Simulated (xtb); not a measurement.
# C2H2F4 (norflurane) at GFN2-xTB

Aim: a single-point energy of C2H2F4 (norflurane). 

The calculation is run with xtb 6.7.1 later snapshot.

1 further run of the same task is left out (set aside as unsound or not needed).

### Step 1. The system as given

C2H2F4 has 8 atoms, charge 0, and is taken as a singlet. SMILES: `FCC(F)(F)F`. The shape is that of a PBE0-D4/def2-TZVP optimisation.

Bond lengths: F1–C2 1.364 Å, C2–C3 1.514 Å, C3–F4 1.332 Å, C3–F5 1.339 Å, C3–F6 1.332 Å, C2–H7 1.092 Å, C2–H8 1.092 Å. Some angles: F1–C2–C3 109.8°, C2–C3–F4 111.9°, C2–C3–F5 108.9°, C2–C3–F6 111.9°, F4–C3–F5 108.1°, F4–C3–F6 107.9°, F5–C3–F6 108.1°, F1–C2–H7 109.7°, F1–C2–H8 109.7°, C3–C2–H7 108.6°.

### Step 2. A single-point energy at GFN2-xTB

The input, detailed.inp:

```
$scc
   guess=goedecker
$end
```

The input, struc.xyz:

```xyz
8

F     -0.22460000    -1.50650000     0.91520000
C     -0.21120000    -0.73780000    -0.21170000
C      0.21120000     0.67430000     0.13550000
F      1.43440000     0.71130000     0.66240000
F      0.21710000     1.41180000    -0.98210000
F     -0.62460000     1.24360000     1.00290000
H      0.50200000    -1.14860000    -0.93010000
H     -1.21230000    -0.70510000    -0.64790000
```

On the command line:

```bash
$ xtb --input detailed.inp --chrg 0 -- struc.xyz > out.txt 2> xtb.err
```

Log:

```text
* xtb version 6.7.1
[...]
          :  # basis functions                  26          :
[...]
          :  # electrons                        38          :
[...]
          :  Hamiltonian                  GFN2-xTB          :
[...]
          :  net charge                          0          :
          :  unpaired electrons                  0          :
[...]
   *** convergence criteria satisfied after 9 iterations ***
[...]
         ::                     SUMMARY                     ::
         :::::::::::::::::::::::::::::::::::::::::::::::::::::
         :: total energy             -24.227957657672 Eh    ::
         :: gradient norm              0.012596697990 Eh/a0 ::
         :: HOMO-LUMO gap             12.631461962647 eV    ::
         ::.................................................::
         :: SCC energy               -24.317982630223 Eh    ::
         :: -> isotropic ES            0.054266045276 Eh    ::
         :: -> anisotropic ES          0.003519237484 Eh    ::
         :: -> anisotropic XC         -0.024432292613 Eh    ::
         :: -> dispersion             -0.003181990511 Eh    ::
         :: repulsion energy           0.090024972551 Eh    ::
         :: add. restraining           0.000000000000 Eh    ::
         :: total charge              -0.000000000000 e     ::
         :::::::::::::::::::::::::::::::::::::::::::::::::::::
[...]
        19        2.0000           -0.5011198             -13.6362 (HOMO)
        20                         -0.0369221              -1.0047 (LUMO)
[...]
     #   Z          covCN         q      C6AA      α(0)
     1   9          0.785    -0.206    11.300     3.971
     2   6          3.613     0.084    19.656     6.399
     3   6          3.330     0.489    17.339     6.608
     4   9          0.790    -0.183    11.058     3.928
     5   9          0.791    -0.200    11.237     3.960
     6   9          0.790    -0.183    11.058     3.928
     7   1          0.924     0.100     1.789     2.091
     8   1          0.924     0.100     1.789     2.091
[...]
     #   Z sym  total        # sym  WBO       # sym  WBO       # sym  WBO
 ---------------------------------------------------------------------------
     1   9      1.034 --     2      0.969
     2   6      3.909 --     1      0.969     7      0.960     8      0.960
                             3      0.951
     3   6      3.854 --     6      0.965     4      0.965     2      0.951
                             5      0.949
     4   9      1.094 --     3      0.965
     5   9      1.074 --     3      0.949
     6   9      1.094 --     3      0.965
     7   1      0.990 --     2      0.960
     8   1      0.990 --     2      0.960
 ---------------------------------------------------------------------------
[...]
molecular dipole:
                 x           y           z       tot (Debye)
 q only:       -0.246      -0.465      -0.766
   full:       -0.272      -0.471      -0.912       2.698
molecular quadrupole (traceless):
[...]
          | TOTAL ENERGY              -24.227957657672 Eh   |
          | GRADIENT NORM               0.012596697990 Eh/α |
          | HOMO-LUMO GAP              12.631461962647 eV   |
           -------------------------------------------------
[...]
```

Standard error:

```text
normal termination of xtb
```

Wall time 0.022 s (1 thread of Arm Neoverse V1, shared host).

### Step 3. What came out

Level: GFN2-xTB.

```
                      quantity         value
                  total energy  -24.22796 Eh
                 dipole moment        2.70 D
                   HOMO energy     -13.64 eV
                   LUMO energy      -1.00 eV
                 HOMO–LUMO gap      12.63 eV
             dispersion energy  -8.35 kJ/mol
mean polarisability (D4 model)    33.0 bohr³
```
